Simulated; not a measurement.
Results of r²SCAN+rVV10 (PAW) for CsCl-type CsAu.

Numerical settings: plane-wave cutoff 560 eV, 8×8×8 k mesh, Fermi–Dirac smearing 0.01 eV, scalar-relativistic PAW data made under PBE.

Cell (relaxed at this level):

```xyz
2
Lattice="4.1897 0.0000 0.0000 0.0000 4.1897 0.0000 0.0000 0.0000 4.1897" Properties=species:S:1:pos:R:3 pbc="T T T"
Cs     0.0000     0.0000     0.0000
Au     2.0948     2.0948     2.0948
```

Estimate the band gap and Γ–Γ gap that the calculation returns.


* **band gap**: 1.19 eV (on the SCF k mesh)
* **Γ–Γ gap**: 6.61 eV

Spin–orbit coupling is not included; with these elements it can move the gap by several tenths of an eV or more.

Cost on a shared machine: around 40 core-seconds (rough).
